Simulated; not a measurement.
# C3H5NS: ranking of conformers in Python

Wanted for C3H5NS: a ranking of conformers. SMILES: CSCC#N.

All numbers are computed with the Python package of the program. Level of theory: r2SCAN+D3(BJ)/cc-pVDZ.

## 1. Starting point

The script builds its own geometries from the SMILES CSCC#N.

No structure file is read: the coordinates are typed or built in the script.

## 2. Script

conformers_c3h5ns.py reads:

```python
"""Conformer energies of C3H5NS."""

import dft as az
from rdkit import Chem
from rdkit.Chem import AllChem

rd = Chem.AddHs(Chem.MolFromSmiles("CSCC#N"))
ids = list(AllChem.EmbedMultipleConfs(rd, numConfs=20, randomSeed=342, pruneRmsThresh=0.4))
field = [energy for _, energy in AllChem.MMFFOptimizeMoleculeConfs(rd)]
distinct = {round(e, 2): i for i, e in zip(ids, field)}
chosen = sorted(distinct.items())[:4]
found = []
for force_field, index in chosen:
    molecule = az.Crystal.molecule()
    for atom, xyz in zip(rd.GetAtoms(), rd.GetConformer(index).GetPositions()):
        molecule = molecule.atom(atom.GetSymbol(), xyz.round(5).tolist())
    calculation = (
        molecule.calculation()
        .basis(gaussian="cc-pVDZ")  # the orbital basis, by name
        .functional("r2SCAN", dispersion="d3bj")
    )
    found.append(calculation.run(threads=1).report["free_energy_ev"])
print("conformer   MMFF (kcal/mol)   this level (kcal/mol)")
for (force_field, index), e in zip(chosen, found):
    print(f"{index:9d} {force_field - chosen[0][0]:17.2f} {23.060548 * (e - min(found)):17.3f}")
```

## 3. The input behind the calls

The engine receives this input (first run):

```yaml
crystal:
  periodic: [false, false, false]
  atoms:
    - { symbol: C, position_ang: [-1.51975, 0.3096, -0.23973] }
    - { symbol: S, position_ang: [-0.38885, -0.86474, -1.02962] }
    - { symbol: C, position_ang: [1.01491, -0.75221, 0.13104] }
    - { symbol: C, position_ang: [1.63533, 0.57773, 0.19354] }
    - { symbol: "N", position_ang: [2.1201, 1.63044, 0.26644] }
    - { symbol: H, position_ang: [-1.69736, 0.02812, 0.80147] }
    - { symbol: H, position_ang: [-2.47597, 0.29342, -0.76975] }
    - { symbol: H, position_ang: [-1.12005, 1.32556, -0.28684] }
    - { symbol: H, position_ang: [1.76092, -1.48656, -0.18983] }
    - { symbol: H, position_ang: [0.67073, -1.06136, 1.12328] }
basis:
  gaussian:
    orbitals: cc-pVDZ
hamiltonian:
  xc: r2scan
  dispersion: d3bj
```

## 4. Launch

Started as:

```console
> python conformers_c3h5ns.py
```

The log of the run:

```text
DeckWarning: the engine holds no damping parameters fitted to this dispersion correction and functional, so the run takes those fitted to r2scan beside the three-body term, which d3bj leaves out (hamiltonian.dispersion, under Limitations)
conformer   MMFF (kcal/mol)   this level (kcal/mol)
        2              0.00             0.000
        3              1.33             2.506
```

(Warnings from the package without file and line.)

It took 9.8 s on 1 thread of Arm Neoverse V2, shared host; peak memory 0.28 GiB.

## 5. Inputs of later runs

The engine's inputs for the other runs:

Run 2, against run 1:

```diff
@@ -4,10 +4,10 @@
-    - { symbol: C, position_ang: [-1.51975, 0.3096, -0.23973] }
-    - { symbol: S, position_ang: [-0.38885, -0.86474, -1.02962] }
-    - { symbol: C, position_ang: [1.01491, -0.75221, 0.13104] }
-    - { symbol: C, position_ang: [1.63533, 0.57773, 0.19354] }
-    - { symbol: "N", position_ang: [2.1201, 1.63044, 0.26644] }
-    - { symbol: H, position_ang: [-1.69736, 0.02812, 0.80147] }
-    - { symbol: H, position_ang: [-2.47597, 0.29342, -0.76975] }
-    - { symbol: H, position_ang: [-1.12005, 1.32556, -0.28684] }
-    - { symbol: H, position_ang: [1.76092, -1.48656, -0.18983] }
-    - { symbol: H, position_ang: [0.67073, -1.06136, 1.12328] }
+    - { symbol: C, position_ang: [-1.76669, -0.20057, 0.06505] }
+    - { symbol: S, position_ang: [-0.26942, -0.92377, -0.64449] }
+    - { symbol: C, position_ang: [0.95107, 0.23443, 0.05765] }
+    - { symbol: C, position_ang: [2.33025, -0.08256, -0.34015] }
+    - { symbol: "N", position_ang: [3.43131, -0.3051, -0.63536] }
+    - { symbol: H, position_ang: [-2.6349, -0.78183, -0.25663] }
+    - { symbol: H, position_ang: [-1.71972, -0.22199, 1.15692] }
+    - { symbol: H, position_ang: [-1.89195, 0.82958, -0.27835] }
+    - { symbol: H, position_ang: [0.8704, 0.20471, 1.14901] }
+    - { symbol: H, position_ang: [0.69965, 1.2471, -0.27364] }
```

## 6. Run by run

One row for each of the 2 runs:

```
run  energy from run 1 (eV)  SCF cycles  CPU time (s)
  1                  0.0000          19           4.9
  2                  0.1087          19           4.4
```

## 7. Outcome

| quantity | value |
| --- | --- |
| runs compared | 2 |
| lowest | run 1 |
| next above it by | 0.109 eV |

In words: The structures are force-field minima, not relaxed at this level. Of those tried, run 1 is lowest; run 2 lies 0.109 eV above it. The conformers keep their force-field geometries. A dispersion term here runs with damping parameters fitted for another variant or functional.
